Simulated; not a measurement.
Calculated with an electronic-structure code (gas phase, PBE0-D4/def2-TZVP geometries, no zero-point term in ΔE). CCSD(T)/CBS is the MP2 limit (def2-TZVPP, def2-QZVPP) plus CCSD(T) − MP2 in def2-TZVPP, frozen cores. This one scheme is used for every species. DFT in def2-TZVPP. One conformer a species, not always the lowest.

Reaction (hydrogenolysis of a C–F bond): `CNC(O)(F)F` + H₂ → `CNC(O)F` + H–F

| species | B2PLYP energy (Eh) |
| --- | --- |
| `CNC(O)(F)F` | -408.80835 |
| H₂ | -1.16991 |
| `CNC(O)F` | -309.55389 |
| H–F | -100.43758 |

**Question.** Work out ΔE.

**Answer.** ΔE = (-309.55389) + (-100.43758) − (-408.80835) − (-1.16991) = -0.01321 Eh = -34.7 kJ/mol. CCSD(T)/CBS gives -40.4 kJ/mol.

Largest T1 diagnostic among the species: 0.011.

In def2-TZVPP, CCSD(T) changes the Hartree–Fock value by −4.3 kJ/mol (the triples alone add +2.5 kJ/mol) and MP2 changes it by −8.8 kJ/mol.

Wall times of runs on species here: CCSD(T)/def2-TZVPP single point (4 runs), 0.1 s to 5.2 min each. They ran on 2 to 4 threads of Arm Neoverse V1 or Arm Neoverse V2 (where recorded). Some shared hosts; development build.
